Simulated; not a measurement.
## Redistribution: C5H11N + C4H10O → C5H10O + C4H11N

Species: C5H11N (cyclopentylamine) `NC1CCCC1`, singlet; C4H10O (tert-butanol) `CC(C)(C)O`, singlet; C5H10O `OC1CCCC1`, singlet; C4H11N (tert-butylamine) `CC(C)(C)N`, singlet. The partners trade NH2 for OH; both sit on C, so the bond types are kept.

Shapes, held fixed at every level: PBE0-D4/def2-TZVP. Flexible molecules stand in one conformer, not always the lowest. Programs: an electronic-structure code. Electronic energies: no zero-point or thermal term.

```json
{"level": "SPW92/def2-TZVPP", "kind": "LDA", "ΔE (kJ/mol)": "+4.1", "less CCSD(T)/CBS estimate": "-1.3"}
{"level": "BHLYP-D4/def2-TZVPP", "kind": "global hybrid", "ΔE (kJ/mol)": "+7.3", "less CCSD(T)/CBS estimate": "+1.9"}
{"level": "wB97M-V/def2-TZVPP", "kind": "range-separated hybrid", "ΔE (kJ/mol)": "+5.4", "less CCSD(T)/CBS estimate": "0.0"}
{"level": "wB97X-V/def2-TZVPP", "kind": "range-separated hybrid", "ΔE (kJ/mol)": "+5.8", "less CCSD(T)/CBS estimate": "+0.4"}
{"level": "CCSD/def2-SVP", "kind": "coupled cluster or CI", "ΔE (kJ/mol)": "+6.1", "less CCSD(T)/CBS estimate": "+0.7"}
{"level": "CCSD(T)/def2-TZVPP", "kind": "coupled cluster or CI", "ΔE (kJ/mol)": "+4.7", "less CCSD(T)/CBS estimate": "-0.7"}
{"level": "CCSD(T)/CBS estimate", "kind": "coupled cluster or CI", "ΔE (kJ/mol)": "+5.4", "less CCSD(T)/CBS estimate": "0.0"}
```

The highest level, CCSD(T)/CBS estimate, gives ΔE = +5.4 kJ/mol; the levels span +4.1 to +7.3. The column of differences is taken from that level and isn't an error. No measured value is set beside it here. The CBS estimate extrapolates MP2 from def2-TZVPP and def2-QZVPP and adds CCSD(T) − MP2 in the triple-zeta set, cores frozen.

Timing: 26 of the runs behind this (inputs of 15 to 17 atoms) needed 2.3 s to 17 min of wall time each (median 7.8 s), on 2 to 4 threads of AMD EPYC 7R13 or Arm Neoverse V1 (where recorded), plus one NVIDIA H100 GPU for 13 of the runs. Some hosts and some GPUs were shared, so the times are rough. The program was a development build.
